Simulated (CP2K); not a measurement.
# C3H4OS (SMILES O=CCC=S): a first try and a second

Aim: energy and gradient of C3H4OS at MNDOD.

The results are computed with CP2K 2026.2.

## (1) The structure to begin with

C3H4OS: 9 atoms, total charge 0, spin state singlet. As SMILES, `O=CCC=S`. The coordinates come from a GFN2-xTB relaxation. This is one conformer, not always the lowest.

Bond lengths: O1–C2 1.194 Å, C2–C3 1.513 Å, C3–C4 1.485 Å, C4–S5 1.612 Å, C2–H6 1.107 Å, C3–H7 1.098 Å, C3–H8 1.092 Å, C4–H9 1.086 Å. Some angles: O1–C2–C3 125.8°, C2–C3–C4 113.0°, C3–C4–S5 123.6°, O1–C2–H6 121.7°, C3–C2–H6 112.6°, C2–C3–H7 105.3°, C2–C3–H8 110.6°, C4–C3–H7 108.9°, C4–C3–H8 111.1°, C3–C4–H9 115.9°.

## (2) First attempt

Input file qs.inp:

```
&GLOBAL
  PROJECT qs
  RUN_TYPE ENERGY_FORCE
  PRINT_LEVEL MEDIUM
&END GLOBAL

&FORCE_EVAL
  METHOD QUICKSTEP
  &DFT
    CHARGE 0
    MULTIPLICITY 1
    ! Quickstep
    &QS
      METHOD MNDOD
      EPS_DEFAULT 1.0E-10
      &SE
        &COULOMB
          CUTOFF [angstrom] 50
          RC_RANGE [angstrom] 0
        &END COULOMB
        &EXCHANGE
          CUTOFF [angstrom] 50
          RC_RANGE [angstrom] 0
        &END EXCHANGE
      &END SE
    &END QS
    &POISSON
      PERIODIC NONE
      POISSON_SOLVER ANALYTIC
    &END POISSON
    ! self-consistent field
    &SCF
      GUESS ATOMIC
      EPS_SCF 1.0E-06
      MAX_SCF 80
      ADDED_MOS 4
      &DIAGONALIZATION
        ALGORITHM STANDARD
      &END DIAGONALIZATION
      &MIXING
        METHOD DIRECT_P_MIXING
        ALPHA 0.4
      &END MIXING
    &END SCF
    &PRINT
      &MOMENTS
        PERIODIC F
        REFERENCE COM
        MAX_MOMENT 1
      &END MOMENTS
      &MO ON
        ENERGIES T
        OCCUPATION_NUMBERS T
        NDIGITS 6
        &EACH
          QS_SCF 0
        &END EACH
        ADD_LAST NUMERIC
      &END MO
      &HIRSHFELD OFF
      &END HIRSHFELD
    &END PRINT
  &END DFT
  ! atoms, cell and kinds
  &SUBSYS
    ! box in angstrom
    &CELL
      ABC [angstrom] 16.3 14.1 15.2
      PERIODIC NONE
    &END CELL
    &COORD
      UNIT bohr
      O      1.4199213     0.7969164     3.4558178
      C      2.0721414     0.3111623     1.3508896
      C      0.3581598    -0.5297280    -0.7780569
      C     -2.3267631     0.1793350    -0.3711422
      S     -4.1140094     1.3315766    -2.5515838
      H      4.0792195     0.4184232     0.7705358
      H      0.5080151    -2.5989403    -0.8189506
      H      1.0475697     0.1778799    -2.5896051
      H     -3.0442543    -0.0866439     1.5321144
    &END COORD
    &TOPOLOGY
      &CENTER_COORDINATES
      &END CENTER_COORDINATES
    &END TOPOLOGY
  &END SUBSYS
  ! extra output
  &PRINT
    &FORCES ON
    &END FORCES
  &END PRINT
&END FORCE_EVAL
```

Launch:

```sh
$ OMP_NUM_THREADS=1 cp2k.psmp -i qs.inp > qs.out 2>&1
```

Standard output:

```text
Possible matches for unknown keyword

 GUESS

   subsection GCE in section %__ROOT__%FORCE_EVAL%DFT%SCF score:  107
   subsection GCE in section %__ROOT__%FORCE_EVAL%DFT%XAS%SCF score:  107
   keyword SCF_GUESS in section %__ROOT__%FORCE_EVAL%DFT%SCF score:  106
   enum EHT in section %__ROOT__%FORCE_EVAL%DFT%SCF for keyword SCF_GUESS score:  106
   subsection SMEAR in section %__ROOT__%FORCE_EVAL%DFT%SCF score:  106

 *******************************************************************************
 *   ___                                                                       *
 *  /   \                                                                      *
 * [ABORT]                                                                     *
 *  \___/              found an unknown keyword GUESS in section SCF           *
 *    |                                                                        *
 *  O/|                                                                        *
 * /| |                                                                        *
 * / \                                               input/input_parsing.F:253 *
 *******************************************************************************

 ===== Routine Calling Stack =====

            5 section_vals_parse
            4 section_vals_parse
            3 section_vals_parse
            2 section_vals_parse
            1 read_input

Program received signal SIGABRT: Process abort signal.

Backtrace for this error:
#0  0x40703150f957 in ???
#1  0x407051dc4cac in __pthread_kill_implementation
#2  0x407051d6bfb7 in raise
#3  0x407051d55d37 in abort
#4  0x407031be2d83 in ???
#5  0x407031be4297 in ???
#6  0x407031d542b7 in ???
#7  0x407031d538f7 in ???
#8  0x407031d538f7 in ???
#9  0x407031d538f7 in ???
#10  0x407031629807 in ???
#11  0x407031e94e8b in ???
#12  0x407031e99d0b in ???
#13  0x4070315b0db3 in ???
#14  0x4070315aef13 in ???
#15  0x407051d56573 in __libc_start_call_main
#16  0x407051d56657 in __libc_start_main_impl
#17  0x4070315af06f in ???
#18  0xffffffffffffffff in ???
```

Run time: 0.46 s. Hardware: 1 thread of Arm Neoverse N1, shared host; peak memory 0.13 GiB.

## (3) Reading the log

The program refused the input.

The log says `\___/              found an unknown keyword GUESS in section SCF`. The cause is that the input text is malformed or holds a word that the program doesn't know.

## (4) Try two

Input file qs.inp:

```
&GLOBAL
   PROJECT qs
   RUN_TYPE ENERGY_FORCE
   PRINT_LEVEL MEDIUM
&END GLOBAL
&FORCE_EVAL
   METHOD QUICKSTEP
   &DFT
      CHARGE 0
      MULTIPLICITY 1
      &QS
         METHOD MNDOD
         EPS_DEFAULT 1.0E-10
         &SE
            &COULOMB
               CUTOFF [angstrom] 50
               RC_RANGE [angstrom] 0
            &END COULOMB
            &EXCHANGE
               CUTOFF [angstrom] 50
               RC_RANGE [angstrom] 0
            &END EXCHANGE
         &END SE
      &END QS
      &POISSON
         PERIODIC NONE
         POISSON_SOLVER ANALYTIC
      &END POISSON
      &SCF
         SCF_GUESS ATOMIC
         EPS_SCF 1.0E-06
         MAX_SCF 80
         ADDED_MOS 4
         &DIAGONALIZATION
            ALGORITHM STANDARD
         &END DIAGONALIZATION
         &MIXING
            METHOD DIRECT_P_MIXING
            ALPHA 0.4
         &END MIXING
      &END SCF
      &PRINT
         &MOMENTS
            PERIODIC F
            REFERENCE COM
            MAX_MOMENT 1
         &END MOMENTS
         &MO ON
            ENERGIES T
            OCCUPATION_NUMBERS T
            NDIGITS 6
            &EACH
               QS_SCF 0
            &END EACH
            ADD_LAST NUMERIC
         &END MO
         &HIRSHFELD OFF
         &END HIRSHFELD
      &END PRINT
   &END DFT
   &SUBSYS
      &CELL
         ABC [angstrom] 16.3 14.1 15.2
         PERIODIC NONE
      &END CELL
      &COORD
         UNIT bohr
         O      1.4199213     0.7969164     3.4558178
         C      2.0721414     0.3111623     1.3508896
         C      0.3581598    -0.5297280    -0.7780569
         C     -2.3267631     0.1793350    -0.3711422
         S     -4.1140094     1.3315766    -2.5515838
         H      4.0792195     0.4184232     0.7705358
         H      0.5080151    -2.5989403    -0.8189506
         H      1.0475697     0.1778799    -2.5896051
         H     -3.0442543    -0.0866439     1.5321144
      &END COORD
      &TOPOLOGY
         &CENTER_COORDINATES
         &END CENTER_COORDINATES
      &END TOPOLOGY
   &END SUBSYS
   &PRINT
      &FORCES ON
      &END FORCES
   &END PRINT
&END FORCE_EVAL
```

Launch:

```sh
$ OMP_NUM_THREADS=1 cp2k.psmp -i qs.inp > qs.out 2>&1
```

Standard output:

```text
CP2K| version string:                                       CP2K version 2026.2
[...]
 GLOBAL| Method name                                                        CP2K
[...]
 GLOBAL| Run type                                                   ENERGY_FORCE
[...]
                             - Atoms:                                          9
[...]
                             - Spherical basis functions:                     29
[...]
 Number of electrons:                                                         28
[...]
     1 P_Mix/Diag. 0.40E+00    0.0     0.79755592       -27.6049427253 -2.76E+01
[...]
    19 DIIS/Diag.  0.31E-06    0.0     0.00000047       -34.8894348729 -4.58E-12
  *** SCF run converged in    19 steps ***
  Core-core repulsion energy [eV]:                           1913.17969300248296
  Core Hamiltonian energy [eV]:                             -1515.35577808230278
  Two-electron integral energy [eV]:                        -2694.42743957205266
  Electronic energy [eV]:                                   -2862.56949786832911
  Total energy [eV]:                                         -949.38980486584614
  Atomic reference energy [eV]:                               949.40512580243342
  Heat of formation [kcal/mol]:                                 0.35330921899168
[...]
 SE_DIPOLE| Moment [Debye]         -1.56014595       1.19471053       0.91747887
 SE_DIPOLE| Derivative [a.u.]       0.00000000       0.00000000       0.00000000
 ENERGY| Total FORCE_EVAL ( QS ) energy [hartree]            -34.889434872939077
 FORCES| Atomic forces [hartree/bohr]
 FORCES|   Atom     x               y               z               |f|
 FORCES|      1 -1.47259311E-02  1.41645453E-02  6.22422811E-02   6.55102201E-02
 FORCES|      2  2.91206459E-02 -6.07661771E-03 -4.76826734E-02   5.62011979E-02
 FORCES|      3  7.07135010E-04 -3.02121000E-03  9.30535861E-03   9.80904932E-03
 FORCES|      4 -1.60107347E-02  8.32894540E-03 -1.13175315E-02   2.13026166E-02
 FORCES|      5 -7.87995114E-03  2.30469993E-03 -4.02588620E-03   9.14401615E-03
 FORCES|      6  5.79013382E-03  1.64326712E-04 -1.57964012E-03   6.00399166E-03
 FORCES|      7  7.17753667E-04 -1.74189676E-02 -4.00182567E-03   1.78871521E-02
 FORCES|      8  9.85597391E-03  5.34895747E-03 -1.35842651E-02   1.76148751E-02
 FORCES|      9 -7.57502536E-03 -3.79467947E-03  1.06441823E-02   1.36043823E-02
 FORCES| Sum     0.00000000E+00 -4.57966998E-16  3.60822483E-16
 FORCES| Total atomic force                                       5.83032276E-16
[...]
```

Wall time 0.42 s (1 thread of Arm Neoverse N1, shared host); peak memory 0.14 GiB.

## (5) What came out

At MNDOD:

```
                                 quantity         value
                             total energy  -34.88943 Eh
                            dipole moment        2.17 D
                              HOMO energy      -8.88 eV
                              LUMO energy      -0.87 eV
                            HOMO–LUMO gap       8.00 eV
heat of formation at this unrelaxed shape  0.4 kcal/mol
                 largest force on an atom    3.369 eV/Å
```

**Reading.** Mulliken charges run from -0.27 on O1 to +0.26 on C2. The largest force is 3.37 eV/Å: the shape isn't a stationary point for this species at this level.
